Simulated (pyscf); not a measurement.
`[NH]=[Al][Cl]` + `[H][H]` → `[Al][Cl]` [singlet] + `[NH3]`, a concerted two-bond exchange (singlet surface; Al–N, H–H broken, H–N, H–N formed). Optimised with ωB97X-D3(BJ)/def2-SVP in PySCF. Energies in kcal/mol from the separated reactants.

Small-basis levels: PySCF, no dispersion term, spherical d functions. AM1 to PM7: differences of heats of formation from MOPAC, which are fitted to 298 K values and so differ in kind from electronic energies by zero-point and thermal terms. Cost: rough CPU time at the saddle relative to B3LYP/6-31G*, from one job on a shared machine.

```tsv
level	barrier	reaction energy	cost
HF/STO-3G	38.6	-81.0	0.06
BP86/6-31G*	17.4	-42.5	2
PBE/6-31G*	16.0	-43.2	2
B3LYP/LANL2DZ	…	-43.3	0.8
B3LYP/6-31G*	25.6	-45.2	1
B3LYP/6-311+G**	25.5	-46.0	2
B3LYP/def2-SVP	…	-42.6	2
PM6	48.8	-22.4	–
PM7	160.2	+58.7	–
ωB97M-D3(BJ)/def2-TZVP	…	-44.3	–
```

Q: Some entries are withheld; supply them.

A: 
- B3LYP/LANL2DZ, barrier: 24.0
- B3LYP/def2-SVP, barrier: 24.3
- ωB97M-D3(BJ)/def2-TZVP, barrier: 35.7

Against the last row the barrier runs from -19.8 (PBE/6-31G*) to +124.4 kcal/mol (PM7). ωB97M-D3(BJ)/def2-TZVP has limits of its own. On the product side the descent ends in an adduct with a Al–N contact, 14.0 kcal/mol under the separated species and 94.6 kcal/mol under the saddle at ωB97X-D3(BJ)/def2-TZVP. What is counted as broken (Al–N) persists as a longer contact in the product adduct; parting that adduct is a step of its own. At ωB97X-D3(BJ)/def2-TZVP the barrier from the zero used here is 40.0 kcal/mol. This is the saddle that the search found; another between the same sides may lie lower. A restricted solution here is unstable towards spin polarisation, so biradical character is likely and single-reference numbers are less safe.
